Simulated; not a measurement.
in.yaml

```yaml
crystal:
  periodic: [false, false, false]
  atoms:
    - {symbol: Si, position_ang: [0.000000, 0.000000, 0.023261]}
    - {symbol: N, position_ang: [0.000000, 0.000000, -1.533674]}
    - {symbol: H, position_ang: [0.000000, 0.000000, 1.510413]}
basis:
  gaussian: {orbitals: cc-pVTZ}
magnetization: {spin_polarized: false}
correlation: {method: bccd_t, electrons: outside_noble_gas}
```

```sh
$ dft run in.yaml --threads 1 --pin off --events-out ev --progress --plain --max-ram 2393MiB
```

Output:

```
465 factors; integrals over basis functions are off by at most 1.7e-3 eV
mean field evaluation 1: about -9348.8954 eV, gradient 5.2e1 eV
mean field evaluation 2: about -9348.9053 eV, gradient 5.2e1 eV
mean field evaluation 4: about -9355.9179 eV, gradient 5.1e0 eV
mean field evaluation 8: about -9356.0692 eV, gradient 2.9e-1 eV
mean field evaluation 16: about -9355.9040 eV, gradient 5.1e0 eV
mean field evaluation 32: about -9348.0355 eV, gradient 2.0e-4 eV
mean field evaluation 64: about -9347.4583 eV, gradient 1.5e-3 eV
mean field -9356.07082103 eV, -343.8292609003 hartree, gradient 7.6e-6 eV, S^2 0.000000; 0 other end points of the search recorded, 0 dependent functions left out; unrestricted orbitals would lower it
6 core orbitals not correlated: weight in the atoms' cores, before any rotation towards them, 1.000 or more for the frozen orbitals, at most 0.000 for the correlated occupied ones
reference -9356.07082103 eV, -343.8292609003 hartree; 5, 5 occupied and 67, 67 virtual orbitals, 465 factors
second order -9.58388986 eV of doubles, -0.00000000 eV of singles
cycle   1  -8.53056656 eV  change     1.1e0 eV  update   1.8e-1
cycle   2  -9.11681670 eV  change   -5.9e-1 eV  update   1.1e-1
cycle   3  -9.28316734 eV  change   -1.7e-1 eV  update   4.3e-2
cycle   4  -9.30908500 eV  change   -2.6e-2 eV  update   1.8e-2
cycle   5  -9.30666906 eV  change    2.4e-3 eV  update   5.3e-3
cycle   6  -9.31219220 eV  change   -5.5e-3 eV  update   2.7e-3
cycle   7  -9.31260783 eV  change   -4.2e-4 eV  update   1.0e-3
cycle   8  -9.31208128 eV  change    5.3e-4 eV  update   6.3e-4
cycle   9  -9.31206806 eV  change    1.3e-5 eV  update   2.5e-4
cycle  10  -9.31189435 eV  change    1.7e-4 eV  update   1.0e-4
cycle  11  -9.31172028 eV  change    1.7e-4 eV  update   2.8e-5
cycle  12  -9.31173406 eV  change   -1.4e-5 eV  update   9.4e-6
cycle  13  -9.31173640 eV  change   -2.3e-6 eV  update   4.3e-6
perturbative correction -0.77971211 eV, -0.0286538917 hartree
Total energy: -9366.16226954 eV, -344.2001147929 hartree
```

Ran on 1 thread of Arm Neoverse V1, shared host: 1.6 s wall, 0.18 GiB peak host memory.
